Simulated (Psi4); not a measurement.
**C3H8O2 (2-methoxyethanol) at wB97X/def2-SVP**

Aim: the vertical ionisation energy of C3H8O2 (2-methoxyethanol) at wB97X/def2-SVP, from 2 runs. 

The calculation is run with Psi4 1.11.

3 further runs of the same task are left out: 1 that didn't finish, 2 set aside as unsound or not needed.

### Step 1. The molecule

The species is C3H8O2 (13 atoms), meant as a singlet with charge 0. As SMILES, `COCCO`. The coordinates come from a PBE0-D4/def2-TZVP relaxation. This is a higher conformer, about 14 kJ/mol above the lowest found by a separate search.

Bond lengths: C1–O2 1.400 Å, O2–C3 1.400 Å, C3–C4 1.514 Å, C4–O5 1.410 Å, C1–H6 1.090 Å, C1–H7 1.099 Å, C1–H8 1.099 Å, C3–H9 1.104 Å, C3–H10 1.100 Å, C4–H11 1.097 Å, C4–H12 1.092 Å, O5–H13 0.960 Å. Some angles: C1–O2–C3 112.6°, O2–C3–C4 108.4°, C3–C4–O5 111.7°, O2–C1–H6 107.6°, O2–C1–H7 111.5°, O2–C1–H8 111.5°, O2–C3–H9 110.5°, O2–C3–H10 111.2°, C4–C3–H9 109.9°, C4–C3–H10 109.6°.

### Step 2. Energy and forces at wB97X/def2-SVP

The input, job.py:

```python
import psi4

psi4.set_memory('1600 MB')
psi4.set_num_threads(1)
psi4.core.set_output_file('c3h8o2.out', False)

m = psi4.geometry("""
0 1
C      1.500200     1.121600     0.970800
O      0.162300     0.848100     0.662000
C      0.024000    -0.208700    -0.245700
C     -1.449900    -0.403900    -0.532700
O     -1.668200    -1.449700    -1.452500
H      1.513200     1.951300     1.677800
H      1.992500     0.253600     1.431600
H      2.070300     1.406800     0.075800
H      0.451300    -1.136400     0.173800
H      0.558800     0.001400    -1.184200
H     -1.986600    -0.567200     0.410500
H     -1.854700     0.501700    -0.988300
H     -1.427800    -2.279900    -1.033700
symmetry c1
""")

psi4.set_options({
    'basis': 'def2-SVP',
    'puream': True,
    'e_convergence': 1e-09,
    'd_convergence': 1e-08,
    'scf_type': 'pk',
    'dft_radial_points': 99,
    'dft_spherical_points': 590,
})

E, wfn = psi4.gradient('wb97x', return_wfn=True)
psi4.oeprop(wfn, 'QUADRUPOLE', 'WIBERG_LOWDIN_INDICES', 'LOWDIN_CHARGES')
print('gradient / Eh bohr^-1')
print(E.np.round(6))
print(f'energy = {wfn.energy():.10f} Eh')
for k, v in sorted(psi4.core.scalar_variables().items()):
    print(f'{k:45s} {v:18.10f}')
```

On the command line:

```console
python job.py
```

c3h8o2.out:

```text
[...]
  Running in c1 symmetry.
[...]
  Nuclear repulsion =  189.566255657449375
[...]
  Multiplicity = 1
[...]
  Nalpha       = 21
  Nbeta        = 21
[...]
    Number of basis functions: 110
[...]
   @RKS iter   1:  -269.11246290643146   -5.05472e-01   5.38092e-03 DIIS/ADIIS
[...]
   @RKS iter  12:  -269.28063450132441   -3.06954e-12   4.18678e-09 DIIS
[...]
  @RKS Final Energy:  -269.28063450132441
   => Energetics <=
    Nuclear Repulsion Energy =            189.5662556574493749
    One-Electron Energy =                -741.8085678497612889
    Two-Electron Energy =                 308.2921392682544592
    DFT Exchange-Correlation Energy =     -25.3304615772669415
    Empirical Dispersion Energy =           0.0000000000000000
    VV10 Nonlocal Energy =                  0.0000000000000000
    Total Energy =                       -269.2806345013244140
[...]
  -Total Gradient:
     Atom            X                  Y                   Z
    ------   -----------------  -----------------  -----------------
       1        0.009278806320     0.000851179397     0.001207470114
       2       -0.003077981986     0.001681058803     0.001244640304
       3        0.003980251438    -0.006573383955    -0.005192243004
       4       -0.001026928243     0.008764053491     0.006481650392
       5       -0.000664861306    -0.002820617984    -0.000204678955
       6       -0.000972230199    -0.004473249453    -0.003860860406
       7       -0.003128900433     0.004201662023    -0.002415662513
       8       -0.003469940281    -0.001504186565     0.004335037047
       9       -0.002059091984     0.004953620394    -0.001483177270
      10       -0.002537133056    -0.000296344483     0.005132505377
      11        0.002310987357    -0.000201120287    -0.005529919427
      12        0.001652485291    -0.005558520655     0.001323466028
[...]
 Multipole Moments:
 ------------------------------------------------------------------------------------
     Multipole            Electronic (a.u.)      Nuclear  (a.u.)        Total (a.u.)
 ------------------------------------------------------------------------------------
 L = 1.  Multiply by 2.5417464519 to convert [e a0] to [Debye]
 Dipole X            :         -2.7501040            3.3866269            0.6365230
 Dipole Y            :         -0.7740957            0.4541565           -0.3199392
 Dipole Z            :         -1.0762357            1.4887119            0.4124762
 Magnitude           :                                                    0.8232006
 L = 2.  Multiply by 1.3450342976 to convert [e a0^2] to [Debye ang]
 Quadrupole XX       :       -260.8838106          237.9734226          -22.9103880
 Quadrupole XY       :       -152.7225012          153.3749859            0.6524847
[...]
```

The script printed:

```text
gradient / Eh bohr^-1
[[ 0.009279  0.000851  0.001207]
 [-0.003078  0.001681  0.001245]
 [ 0.00398  -0.006573 -0.005192]
 [-0.001027  0.008764  0.006482]
 [-0.000665 -0.002821 -0.000205]
 [-0.000972 -0.004473 -0.003861]
 [-0.003129  0.004202 -0.002416]
 [-0.00347  -0.001504  0.004335]
 [-0.002059  0.004954 -0.001483]
 [-0.002537 -0.000296  0.005133]
 [ 0.002311 -0.000201 -0.00553 ]
 [ 0.001652 -0.005559  0.001323]
 [-0.000275  0.000966 -0.001049]]
energy = -269.2806345013 Eh
CURRENT ENERGY                                   -269.2806345013
CURRENT REFERENCE ENERGY                         -269.2806345013
DD SOLVATION ENERGY                                 0.0000000000
DFT FUNCTIONAL TOTAL ENERGY                      -269.2806345013
DFT TOTAL ENERGY                                 -269.2806345013
DFT VV10 ENERGY                                     0.0000000000
DFT XC ENERGY                                     -25.3304615773
GRID ELECTRONS ALPHA                               20.9999991533
GRID ELECTRONS BETA                                20.9999991533
GRID ELECTRONS TOTAL                               41.9999983066
NUCLEAR REPULSION ENERGY                          189.5662556574
ONE-ELECTRON ENERGY                              -741.8085678498
PCM POLARIZATION ENERGY                             0.0000000000
PE ENERGY                                           0.0000000000
SCF ITERATION ENERGY                             -269.2806345013
SCF ITERATIONS                                     12.0000000000
SCF TOTAL ENERGY                                 -269.2806345013
TWO-ELECTRON ENERGY                               308.2921392683
XC GRID RADIAL POINTS                              99.0000000000
XC GRID SPHERICAL POINTS                          590.0000000000
XC GRID TOTAL POINTS                           711488.0000000000
```

Run time: 68 s. Hardware: 1 thread of Intel Xeon Platinum 8488C (Sapphire Rapids), shared host; peak memory 0.71 GiB.

### Step 3. The doublet cation: the energy at U-wB97X/def2-SVP

The input, input.json:

```json
{
  "schema_name": "qcschema_input",
  "schema_version": 1,
  "molecule": {
    "schema_name": "qcschema_molecule",
    "schema_version": 2,
    "symbols": ["C", "O", "C", "C", "O", "H", "H", "H", "H", "H", "H", "H", "H"],
    "geometry": [2.83496713, 2.11951682, 1.83454612, 0.30670255, 1.60267673, 1.25099869, 0.04535343, -0.39438584, -0.46430571, -2.73991391, -0.76326038, -1.00665711, -3.15244112, -2.73953596, -2.7448272, 2.85953357, 3.68742259, 3.17058249, 3.7652793, 0.47923455, 2.70533192, 3.9123, 2.65846671, 0.14324124, 0.8528334, -2.14748477, 0.3284344, 1.05597896, 0.00264562, -2.23781368, -3.75412992, -1.07185266, 0.77573257, -3.50487504, 0.9480756, -1.86761633, -2.69815096, -4.30838659, -1.9534099],
    "molecular_charge": 1,
    "molecular_multiplicity": 2,
    "fix_symmetry": "c1"
  },
  "driver": "energy",
  "model": {
    "method": "wb97x",
    "basis": "def2-SVP"
  },
  "keywords": {
    "reference": "uks",
    "puream": true,
    "e_convergence": 1e-09,
    "d_convergence": 1e-08,
    "scf_type": "pk",
    "dft_radial_points": 99,
    "dft_spherical_points": 590,
    "maxiter": 100,
    "scf_properties": ["MAYER_INDICES", "WIBERG_LOWDIN_INDICES", "LOWDIN_CHARGES"]
  }
}
```

On the command line:

```console
psi4 --qcschema input.json -n 1 --memory 1600MB
```

stdout:

```text
[...]
  Running in c1 symmetry.
[...]
  Nuclear repulsion =  189.566255744903600
[...]
  Multiplicity = 2
[...]
  Nalpha       = 21
  Nbeta        = 20
[...]
    Number of basis functions: 110
[...]
   @UKS iter   1:  -268.77953793612130   -1.72547e-01   4.72222e-03 ADIIS/DIIS
[...]
   @UKS iter  25:  -268.91216026736930   -2.97291e-11   9.95036e-09 DIIS
[...]
   @S^2 Observed:                7.545030799E-01
[...]
    Orbital Energies [Eh]
    ---------------------
    Alpha Occupied:
       1A    -19.611380     2A    -19.367906     3A    -10.571084
       4A    -10.568919     5A    -10.501545     6A     -1.521979
       7A     -1.308626     8A     -1.145470     9A     -1.040832
      10A     -0.967496    11A     -0.922227    12A     -0.896881
      13A     -0.855886    14A     -0.802811    15A     -0.766814
      16A     -0.732784    17A     -0.723807    18A     -0.716241
      19A     -0.687851    20A     -0.607932    21A     -0.555522
    Alpha Virtual:
      22A     -0.065655    23A     -0.037472    24A     -0.007206
      25A      0.001106    26A      0.024732    27A      0.038942
[...]
  @UKS Final Energy:  -268.91216026736930
   => Energetics <=
    Nuclear Repulsion Energy =            189.5662557449036001
    One-Electron Energy =                -731.4834275036768076
    Two-Electron Energy =                 298.1394734245685640
    DFT Exchange-Correlation Energy =     -25.1344619331646655
    Empirical Dispersion Energy =           0.0000000000000000
    VV10 Nonlocal Energy =                  0.0000000000000000
    Total Energy =                       -268.9121602673693019
[...]
 Multipole Moments:
 ------------------------------------------------------------------------------------
     Multipole            Electronic (a.u.)      Nuclear  (a.u.)        Total (a.u.)
 ------------------------------------------------------------------------------------
 L = 1.  Multiply by 2.5417464519 to convert [e a0] to [Debye]
 Dipole X            :         -1.2782814            3.3866269            2.1083456
 Dipole Y            :          0.0571188            0.4541565            0.5112753
 Dipole Z            :         -0.2329437            1.4887119            1.2557682
 Magnitude           :                                                    2.5066865
[...]
```

The result, in JSON:

```text
{
 "driver": "energy",
 "model": {
  "method": "wb97x",
  "basis": "def2-SVP"
 },
 "success": true,
 "return_result": -268.9121602673693,
 "properties": {
  "calcinfo_nbasis": 110,
  "calcinfo_nmo": 110,
  "calcinfo_nalpha": 21,
  "calcinfo_nbeta": 20,
  "calcinfo_natom": 13,
  "nuclear_repulsion_energy": 189.5662557449036,
  "return_energy": -268.9121602673693,
  "scf_one_electron_energy": -731.4834275036768,
  "scf_two_electron_energy": 298.13947342456856,
  "scf_xc_energy": -25.134461933164665,
  "scf_dipole_moment": [2.1083455569855634, 0.5112753110801915, 1.2557682053504515],
  "scf_total_energy": -268.9121602673693,
  "scf_iterations": 25
 }
}
```

Run time: 2.3 min. Hardware: 1 thread of Intel Xeon Platinum 8488C (Sapphire Rapids), shared host; peak memory 0.72 GiB.

### Step 4. What came out

Level: wB97X/def2-SVP.

```
                                          quantity          value
                      singlet C3H8O2: total energy  -269.28063 Eh
                     singlet C3H8O2: dipole moment         2.09 D
                       singlet C3H8O2: HOMO energy       -9.89 eV
                       singlet C3H8O2: LUMO energy        3.88 eV
                     singlet C3H8O2: HOMO–LUMO gap       13.77 eV
          singlet C3H8O2: largest force on an atom     0.563 eV/Å
                      doublet cation: total energy  -268.91216 Eh
doublet cation: HOMO energy (highest over α and β)      -15.10 eV
 doublet cation: LUMO energy (lowest over α and β)      -10.12 eV
                              doublet cation: ⟨S²⟩          0.755
vertical ionisation energy (to the doublet cation)      10.027 eV
```

The vertical ionisation energy comes to 10.03 eV (231 kcal/mol). The largest force (singlet C3H8O2) is 0.56 eV/Å: the shape isn't a stationary point for this species at this level. The negative HOMO energy of the first species, 9.89 eV, lies 0.14 eV below that difference.
